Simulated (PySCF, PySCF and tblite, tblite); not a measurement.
# C₅H₉N: a scan of pyramidal angle, part 2 of 4

PySCF and tblite. Atoms count from 0. Earlier steps stand in the parts before.

## Step 9: Shieldings, coordinate held at -28.5: PBE/pcSseg-1

Job settings and geometry (Å):

```
{"job": {"kind": "nmr", "xc": "PBE", "basis": "pcSseg-1", "every": 1, "pop": false}, "charge": 0, "multiplicity": 1}
C      2.127827    -0.064502     0.241508
C      0.821389    -0.009201     0.064140
C     -0.201784    -0.961818     0.626065
C     -1.512190    -0.517442    -0.057865
N     -1.321932     0.872305    -0.403530
C      0.074917     1.038803    -0.738749
H      2.788732     0.668386    -0.189378
H      2.590548    -0.844905     0.821910
H      0.048842    -2.001178     0.419032
H     -0.269727    -0.837998     1.709638
H     -1.652444    -1.083965    -0.986076
H     -2.391064    -0.656129     0.570232
H     -1.718975     1.554227     0.223271
H      0.207896     0.830560    -1.809778
H      0.427642     2.051637    -0.542811
```

Output:

```text
coarse grid: 12072 points
cycle   1  E = -250.1600303283  dE =  5.950e-01  |g| = 5.686e-01  |ddm| = 3.529e+00
cycle   2  E = -250.0631520098  dE =  9.688e-02  |g| = 8.413e-01  |ddm| = 1.542e+00
cycle   3  E = -250.2474080975  dE = -1.843e-01  |g| = 9.459e-02  |ddm| = 1.021e+00
cycle   4  E = -250.2489665425  dE = -1.558e-03  |g| = 3.786e-02  |ddm| = 1.208e-01
cycle   5  E = -250.2492707242  dE = -3.042e-04  |g| = 7.626e-03  |ddm| = 4.768e-02
cycle   6  E = -250.2492812886  dE = -1.056e-05  |g| = 3.496e-03  |ddm| = 1.097e-02
cycle   7  E = -250.2492844571  dE = -3.169e-06  |g| = 7.774e-04  |ddm| = 3.617e-03
final grid: 115384 points
cycle   8  E = -250.2976402096  dE = -3.013e-05  |g| = 1.384e-02  |ddm| = 4.048e-02
cycle   9  E = -250.2975479847  dE =  9.222e-05  |g| = 2.340e-02  |ddm| = 3.620e-02
cycle  10  E = -250.2976834823  dE = -1.355e-04  |g| = 5.204e-03  |ddm| = 2.538e-02
cycle  11  E = -250.2976906171  dE = -7.135e-06  |g| = 5.666e-04  |ddm| = 4.589e-03
cycle  12  E = -250.2976906919  dE = -7.481e-08  |g| = 1.652e-04  |ddm| = 6.077e-04
cycle  13  E = -250.2976906977  dE = -5.735e-09  |g| = 3.980e-05  |ddm| = 2.005e-04
cycle  14  E = -250.2976906980  dE = -3.250e-10  |g| = 9.605e-06  |ddm| = 5.565e-05
converged SCF energy = -250.2976906980

GIAO shielding tensors (ppm)
atom      isotropic    diamagn.    paramagn.     s11        s22        s33       span
  0 C       76.306     250.193    -173.887    -26.270     93.482    161.706    187.976
  1 C       20.664     261.901    -241.237    -82.707     30.273    114.428    197.135
  2 C      141.796     247.971    -106.175    116.502    149.430    159.455     42.953
  3 C      129.278     245.674    -116.396     89.280    133.920    164.634     75.353
  4 N      213.702     321.237    -107.535    147.813    242.787    250.506    102.693
  5 C      123.478     244.305    -120.827     89.206    127.509    153.718     64.512
  6 H       26.391      30.482      -4.091     23.577     24.959     30.636      7.060
  7 H       26.241      30.550      -4.309     23.478     24.520     30.725      7.247
  8 H       29.142      30.503      -1.361     25.295     27.801     34.330      9.035
  9 H       29.111      30.500      -1.389     24.575     28.349     34.410      9.835
 10 H       28.334      29.192      -0.859     22.265     27.812     34.925     12.660
 11 H       28.297      28.978      -0.681     24.160     26.904     33.827      9.667
 12 H       30.416      33.251      -2.835     22.153     28.868     40.228     18.075
 13 H       27.673      29.022      -1.349     22.005     27.535     33.479     11.474
 14 H       27.796      30.015      -2.219     24.011     27.204     32.172      8.161
```

Run time: 20 s. Hardware: 1 thread of Intel Xeon Platinum 8488C, shared host; peak memory 0.59 GiB.

In short: HOMO -4.70 eV, LUMO -0.64 eV; dipole 0.97 D.

## Step 10: Shieldings, coordinate held at 37.2: PBE/pcSseg-1

Job settings and geometry (Å):

```
{"job": {"kind": "nmr", "xc": "PBE", "basis": "pcSseg-1", "every": 1, "pop": false}, "charge": 0, "multiplicity": 1}
C      2.144766    -0.148495     0.135668
C      0.832930    -0.010852     0.099747
C     -0.182148    -0.955428     0.683807
C     -1.486621    -0.485822     0.040847
N     -1.293220     0.956492    -0.059696
C      0.072244     1.112890    -0.554319
H      2.806190     0.580485    -0.299992
H      2.608496    -0.997858     0.607163
H      0.046112    -1.999725     0.476231
H     -0.226282    -0.816032     1.765704
H     -1.611686    -0.968656    -0.943022
H     -2.366854    -0.702185     0.648489
H     -1.951687     1.349173    -0.725988
H      0.147333     1.009736    -1.650590
H      0.459258     2.096963    -0.278718
```

Output:

```text
coarse grid: 12072 points
cycle   1  E = -250.1646352468  dE =  5.876e-01  |g| = 5.645e-01  |ddm| = 3.528e+00
cycle   2  E = -250.0606957289  dE =  1.039e-01  |g| = 8.517e-01  |ddm| = 1.542e+00
cycle   3  E = -250.2510313619  dE = -1.903e-01  |g| = 9.668e-02  |ddm| = 1.024e+00
cycle   4  E = -250.2525694565  dE = -1.538e-03  |g| = 4.191e-02  |ddm| = 1.148e-01
cycle   5  E = -250.2529280346  dE = -3.586e-04  |g| = 1.186e-02  |ddm| = 4.451e-02
cycle   6  E = -250.2529450596  dE = -1.703e-05  |g| = 9.212e-03  |ddm| = 1.695e-02
cycle   7  E = -250.2529666720  dE = -2.161e-05  |g| = 5.395e-04  |ddm| = 7.987e-03
cycle   8  E = -250.2529667324  dE = -6.037e-08  |g| = 2.623e-04  |ddm| = 9.389e-04
final grid: 115384 points
cycle   9  E = -250.3004723970  dE = -3.186e-05  |g| = 1.367e-02  |ddm| = 4.069e-02
cycle  10  E = -250.3003925756  dE =  7.982e-05  |g| = 2.237e-02  |ddm| = 3.536e-02
cycle  11  E = -250.3005168337  dE = -1.243e-04  |g| = 4.161e-03  |ddm| = 2.418e-02
cycle  12  E = -250.3005212279  dE = -4.394e-06  |g| = 6.774e-04  |ddm| = 3.850e-03
cycle  13  E = -250.3005213404  dE = -1.125e-07  |g| = 2.065e-04  |ddm| = 6.754e-04
cycle  14  E = -250.3005213493  dE = -8.907e-09  |g| = 3.516e-05  |ddm| = 1.987e-04
cycle  15  E = -250.3005213496  dE = -2.518e-10  |g| = 8.741e-06  |ddm| = 4.630e-05
converged SCF energy = -250.3005213496

GIAO shielding tensors (ppm)
atom      isotropic    diamagn.    paramagn.     s11        s22        s33       span
  0 C       74.533     249.914    -175.381    -29.283     92.915    159.966    189.250
  1 C       24.088     260.828    -236.741    -82.630     31.833    123.060    205.690
  2 C      144.354     246.445    -102.091    123.574    147.454    162.034     38.460
  3 C      127.531     247.731    -120.200    101.703    118.497    162.393     60.690
  4 N      201.220     317.438    -116.218    146.894    188.794    267.972    121.077
  5 C      122.982     246.052    -123.070    100.340    115.969    152.637     52.296
  6 H       26.435      30.247      -3.812     23.532     25.116     30.658      7.126
  7 H       26.340      30.335      -3.995     23.424     24.928     30.667      7.244
  8 H       29.218      30.228      -1.009     25.664     27.859     34.131      8.467
  9 H       28.897      29.501      -0.604     24.475     27.475     34.742     10.267
 10 H       28.553      30.418      -1.865     23.508     27.677     34.472     10.964
 11 H       28.253      28.809      -0.556     24.276     26.257     34.225      9.949
 12 H       31.012      31.200      -0.187     22.214     29.898     40.925     18.711
 13 H       27.755      30.244      -2.489     22.728     27.543     32.995     10.268
 14 H       27.568      29.440      -1.872     23.628     26.638     32.439      8.811
```

Wall time 20 s (1 thread of Intel Xeon Platinum 8488C, shared host); peak memory 0.59 GiB.

Key values: HOMO -5.02 eV, LUMO -0.69 eV; dipole 1.14 D.

## Step 11: Shieldings, coordinate held at 14.6: PBE/pcSseg-1

Job settings and geometry (Å):

```
{"job": {"kind": "nmr", "xc": "PBE", "basis": "pcSseg-1", "every": 1, "pop": false}, "charge": 0, "multiplicity": 1}
C      2.137455    -0.186079     0.073090
C      0.829729    -0.006809     0.083445
C     -0.186535    -0.924860     0.706381
C     -1.494501    -0.540535     0.010198
N     -1.286878     0.843591    -0.303027
C      0.094735     1.149032    -0.544722
H      2.804132     0.521904    -0.389176
H      2.592844    -1.046003     0.533431
H      0.068855    -1.975657     0.580973
H     -0.253348    -0.709465     1.775283
H     -1.641422    -1.175010    -0.886357
H     -2.368986    -0.661228     0.655427
H     -2.019130     1.408133    -0.688906
H      0.355893     1.221633    -1.617543
H      0.367369     2.102652    -0.074079
```

Output:

```text
coarse grid: 12072 points
cycle   1  E = -250.1583724856  dE =  6.248e-01  |g| = 5.738e-01  |ddm| = 3.544e+00
cycle   2  E = -250.0435354576  dE =  1.148e-01  |g| = 8.874e-01  |ddm| = 1.585e+00
cycle   3  E = -250.2462733761  dE = -2.027e-01  |g| = 1.010e-01  |ddm| = 1.081e+00
cycle   4  E = -250.2480343779  dE = -1.761e-03  |g| = 4.201e-02  |ddm| = 1.292e-01
cycle   5  E = -250.2483868453  dE = -3.525e-04  |g| = 1.494e-02  |ddm| = 4.695e-02
cycle   6  E = -250.2484278463  dE = -4.100e-05  |g| = 9.188e-03  |ddm| = 1.959e-02
cycle   7  E = -250.2484488162  dE = -2.097e-05  |g| = 5.173e-04  |ddm| = 8.214e-03
cycle   8  E = -250.2484488758  dE = -5.958e-08  |g| = 2.420e-04  |ddm| = 9.793e-04
final grid: 115384 points
cycle   9  E = -250.2962392767  dE = -3.270e-05  |g| = 1.289e-02  |ddm| = 4.481e-02
cycle  10  E = -250.2961717129  dE =  6.756e-05  |g| = 2.073e-02  |ddm| = 3.338e-02
cycle  11  E = -250.2962795955  dE = -1.079e-04  |g| = 3.740e-03  |ddm| = 2.256e-02
cycle  12  E = -250.2962830791  dE = -3.484e-06  |g| = 6.738e-04  |ddm| = 3.522e-03
cycle  13  E = -250.2962831919  dE = -1.128e-07  |g| = 2.053e-04  |ddm| = 6.583e-04
cycle  14  E = -250.2962832007  dE = -8.780e-09  |g| = 3.042e-05  |ddm| = 2.074e-04
cycle  15  E = -250.2962832009  dE = -1.921e-10  |g| = 7.649e-06  |ddm| = 4.670e-05
converged SCF energy = -250.2962832009

GIAO shielding tensors (ppm)
atom      isotropic    diamagn.    paramagn.     s11        s22        s33       span
  0 C       74.538     250.039    -175.501    -28.991     92.421    160.184    189.175
  1 C       23.620     260.720    -237.100    -83.383     32.080    122.163    205.546
  2 C      143.475     246.869    -103.394    121.425    148.149    160.851     39.426
  3 C      130.168     245.057    -114.889    105.383    122.516    162.605     57.222
  4 N      226.870     321.714     -94.844    140.171    230.762    309.677    169.505
  5 C      126.187     243.701    -117.514    106.098    117.980    154.483     48.385
  6 H       26.492      30.166      -3.674     23.601     25.253     30.622      7.021
  7 H       26.288      30.386      -4.098     23.332     24.982     30.550      7.218
  8 H       29.237      30.324      -1.088     25.776     27.845     34.089      8.313
  9 H       28.723      29.558      -0.835     24.342     27.328     34.500     10.157
 10 H       27.979      29.259      -1.281     22.646     26.610     34.680     12.034
 11 H       28.047      28.395      -0.348     23.956     26.178     34.007     10.051
 12 H       31.789      32.093      -0.303     21.887     30.622     42.858     20.972
 13 H       27.305      29.216      -1.911     22.319     26.741     32.854     10.535
 14 H       27.184      28.935      -1.751     22.632     26.233     32.687     10.055
```

Run time: 20 s. Hardware: 1 thread of Intel Xeon Platinum 8488C, shared host; peak memory 0.59 GiB.

In short: HOMO -4.35 eV, LUMO -0.62 eV; dipole 0.71 D.

## Step 12: Shieldings, coordinate held at -14.2: PBE/pcSseg-1

Job settings and geometry (Å):

```
{"job": {"kind": "nmr", "xc": "PBE", "basis": "pcSseg-1", "every": 1, "pop": false}, "charge": 0, "multiplicity": 1}
C      2.135536    -0.185778     0.075815
C      0.827504    -0.008822     0.072769
C     -0.192453    -0.911691     0.709709
C     -1.491814    -0.561824    -0.030274
N     -1.293324     0.784616    -0.495206
C      0.097007     1.136765    -0.583245
H      2.800862     0.511872    -0.403512
H      2.590807    -1.031689     0.561684
H      0.074956    -1.963424     0.625029
H     -0.280302    -0.664499     1.771431
H     -1.630489    -1.246353    -0.883731
H     -2.372502    -0.641338     0.612451
H     -1.999661     1.484659    -0.391878
H      0.421520     1.246103    -1.630525
H      0.319437     2.082595    -0.069005
```

Output:

```text
coarse grid: 12072 points
cycle   1  E = -250.1551757595  dE =  6.184e-01  |g| = 5.749e-01  |ddm| = 3.536e+00
cycle   2  E = -250.0432395933  dE =  1.119e-01  |g| = 8.819e-01  |ddm| = 1.601e+00
cycle   3  E = -250.2435912816  dE = -2.004e-01  |g| = 9.684e-02  |ddm| = 1.084e+00
cycle   4  E = -250.2452346302  dE = -1.643e-03  |g| = 3.916e-02  |ddm| = 1.250e-01
cycle   5  E = -250.2455470142  dE = -3.124e-04  |g| = 1.191e-02  |ddm| = 4.533e-02
cycle   6  E = -250.2455643081  dE = -1.729e-05  |g| = 9.282e-03  |ddm| = 1.731e-02
cycle   7  E = -250.2455863793  dE = -2.207e-05  |g| = 4.862e-04  |ddm| = 8.189e-03
cycle   8  E = -250.2455864276  dE = -4.837e-08  |g| = 2.484e-04  |ddm| = 9.098e-04
final grid: 115384 points
cycle   9  E = -250.2938326812  dE = -3.159e-05  |g| = 1.327e-02  |ddm| = 4.351e-02
cycle  10  E = -250.2937624663  dE =  7.021e-05  |g| = 2.124e-02  |ddm| = 3.449e-02
cycle  11  E = -250.2938754856  dE = -1.130e-04  |g| = 3.700e-03  |ddm| = 2.315e-02
cycle  12  E = -250.2938789088  dE = -3.423e-06  |g| = 6.751e-04  |ddm| = 3.522e-03
cycle  13  E = -250.2938790206  dE = -1.118e-07  |g| = 2.086e-04  |ddm| = 6.660e-04
cycle  14  E = -250.2938790297  dE = -9.135e-09  |g| = 3.050e-05  |ddm| = 2.172e-04
cycle  15  E = -250.2938790299  dE = -1.919e-10  |g| = 7.613e-06  |ddm| = 4.688e-05
converged SCF energy = -250.2938790299

GIAO shielding tensors (ppm)
atom      isotropic    diamagn.    paramagn.     s11        s22        s33       span
  0 C       74.697     249.890    -175.192    -28.898     91.582    161.409    190.307
  1 C       21.224     261.507    -240.282    -83.910     29.635    117.949    201.859
  2 C      142.297     247.385    -105.089    118.075    148.579    160.237     42.162
  3 C      129.947     243.754    -113.808     97.339    128.089    164.412     67.073
  4 N      235.352     322.228     -86.876    137.719    258.800    309.537    171.818
  5 C      125.772     243.154    -117.382     98.638    123.256    155.423     56.785
  6 H       26.421      30.216      -3.795     23.547     25.214     30.502      6.956
  7 H       26.217      30.429      -4.211     23.275     24.797     30.581      7.306
  8 H       29.261      30.465      -1.204     25.781     27.796     34.207      8.426
  9 H       28.748      29.789      -1.040     24.419     27.668     34.159      9.740
 10 H       27.830      28.772      -0.942     21.768     26.869     34.854     13.086
 11 H       28.083      28.533      -0.450     24.178     26.558     33.513      9.334
 12 H       31.449      32.689      -1.240     21.687     30.259     42.401     20.714
 13 H       27.212      28.917      -1.705     21.843     26.795     32.998     11.155
 14 H       27.202      29.342      -2.140     22.819     26.336     32.452      9.634
```

Run time: 20 s. Hardware: 1 thread of Intel Xeon Platinum 8488C, shared host; peak memory 0.59 GiB.

Key values: HOMO -4.28 eV, LUMO -0.66 eV; dipole 0.99 D.

## Step 13: Shieldings, coordinate held at -38.2: PBE/pcSseg-1

Job settings and geometry (Å):

```
{"job": {"kind": "nmr", "xc": "PBE", "basis": "pcSseg-1", "every": 1, "pop": false}, "charge": 0, "multiplicity": 1}
C      2.114430    -0.050123     0.251504
C      0.809267    -0.001112     0.064425
C     -0.219557    -0.942820     0.632789
C     -1.510368    -0.512323    -0.089757
N     -1.347470     0.900102    -0.407380
C      0.062104     1.023974    -0.762605
H      2.776523     0.674171    -0.190945
H      2.574172    -0.817484     0.851066
H      0.034669    -1.987187     0.457437
H     -0.311861    -0.793036     1.712109
H     -1.604204    -1.053748    -1.036702
H     -2.412810    -0.677659     0.497807
H     -1.529935     1.452936     0.426380
H      0.165649     0.775075    -1.826103
H      0.422600     2.041621    -0.614884
```

Output:

```text
coarse grid: 12072 points
cycle   1  E = -250.1660919315  dE =  5.766e-01  |g| = 5.580e-01  |ddm| = 3.524e+00
cycle   2  E = -250.0808958868  dE =  8.520e-02  |g| = 8.037e-01  |ddm| = 1.479e+00
cycle   3  E = -250.2509746708  dE = -1.701e-01  |g| = 8.986e-02  |ddm| = 9.495e-01
cycle   4  E = -250.2523555488  dE = -1.381e-03  |g| = 3.792e-02  |ddm| = 1.089e-01
cycle   5  E = -250.2526561486  dE = -3.006e-04  |g| = 9.201e-03  |ddm| = 4.983e-02
cycle   6  E = -250.2526650786  dE = -8.930e-06  |g| = 6.138e-03  |ddm| = 1.209e-02
cycle   7  E = -250.2526750232  dE = -9.945e-06  |g| = 6.657e-04  |ddm| = 5.788e-03
final grid: 115384 points
cycle   8  E = -250.3010258470  dE = -3.643e-05  |g| = 1.310e-02  |ddm| = 4.169e-02
cycle   9  E = -250.3009706044  dE =  5.524e-05  |g| = 1.970e-02  |ddm| = 3.129e-02
cycle  10  E = -250.3010697189  dE = -9.911e-05  |g| = 2.128e-03  |ddm| = 2.025e-02
cycle  11  E = -250.3010706778  dE = -9.590e-07  |g| = 8.217e-04  |ddm| = 2.523e-03
cycle  12  E = -250.3010708546  dE = -1.768e-07  |g| = 1.682e-04  |ddm| = 7.414e-04
cycle  13  E = -250.3010708609  dE = -6.304e-09  |g| = 4.329e-05  |ddm| = 2.103e-04
cycle  14  E = -250.3010708613  dE = -3.768e-10  |g| = 1.091e-05  |ddm| = 5.801e-05
converged SCF energy = -250.3010708613

GIAO shielding tensors (ppm)
atom      isotropic    diamagn.    paramagn.     s11        s22        s33       span
  0 C       75.813     250.576    -174.762    -26.975     92.645    161.770    188.745
  1 C       21.598     262.012    -240.414    -81.444     29.897    116.341    197.786
  2 C      141.601     248.574    -106.973    117.611    147.997    159.195     41.584
  3 C      127.222     246.855    -119.634     87.430    131.419    162.816     75.386
  4 N      194.375     320.001    -125.626    152.946    211.997    218.182     65.236
  5 C      121.454     245.300    -123.846     86.437    125.985    151.940     65.503
  6 H       26.359      30.576      -4.217     23.552     24.932     30.593      7.041
  7 H       26.239      30.668      -4.429     23.492     24.508     30.717      7.225
  8 H       29.044      30.702      -1.658     25.248     27.708     34.175      8.927
  9 H       29.252      30.816      -1.563     24.846     28.297     34.614      9.768
 10 H       28.655      29.677      -1.022     23.193     27.902     34.868     11.675
 11 H       28.370      29.204      -0.834     24.098     26.986     34.026      9.928
 12 H       30.600      33.160      -2.560     22.929     29.561     39.309     16.379
 13 H       27.965      29.395      -1.430     22.838     27.615     33.441     10.603
 14 H       27.928      30.207      -2.279     24.097     27.384     32.303      8.206
```

It took 20 s on 1 thread of Intel Xeon Platinum 8488C, shared host; peak memory 0.59 GiB.

Key values: HOMO -5.13 eV, LUMO -0.69 eV; dipole 1.03 D.

[end of part 2 of 4]
